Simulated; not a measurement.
A run for the program: U-B3LYP/cc-pVTZ on C2, a point of a bond scan (R = 1.122 Å).

Input:
```yaml
crystal:
  periodic: [false, false, false]
  atoms:
    - {symbol: C, position_ang: [-0.00000000, -0.00000000, -0.62354277]}
    - {symbol: C, position_ang: [0.00000000, 0.00000000, 0.49883422]}
basis:
  gaussian:
    orbitals: cc-pVTZ
hamiltonian:
  xc: {name: B3LYP}
magnetization: {spin_polarized: true, initial_magnetization: 0}
```

Output:

```
WARN dft: RAYON_NUM_THREADS=1 ignored (pool sized by the plan → 1); use --threads N
Functional definition: B3LYP
integrals: 0.01 GiB planned
328 factors; their error is unknown
mean field: 0.12 GiB planned
mean field evaluation 1: about -2062.1364 eV, gradient 2.5e1 eV
mean field evaluation 2: about -2062.5094 eV, gradient 2.2e1 eV
mean field evaluation 4: about -2064.7598 eV, gradient 8.4e-2 eV
mean field evaluation 8: about -2064.7600 eV, gradient 7.4e-3 eV
mean field evaluation 16: about -2064.8732 eV, gradient 9.0e-1 eV
mean field evaluation 32: about -2065.1339 eV, gradient 1.3e0 eV
mean field evaluation 64: about -2065.3130 eV, gradient 2.5e0 eV
mean field -2065.52892661 eV, -75.9067879871 hartree, gradient 2.0e-5 eV, S^2 0.862332; 7 other end points of the search recorded, 0 dependent functions left out
reference -2065.52910213 eV, -75.9067944372 hartree; 6, 6 occupied and 54, 54 virtual orbitals, 328 factors
Total energy: -2065.52910213 eV, -75.9067944372 hartree
```

The calculation finished and met its thresholds. Its determinant has ⟨S²⟩ = 0.86, a mixture of spin states.

Cost: about 0.9 core-seconds (a rough figure).
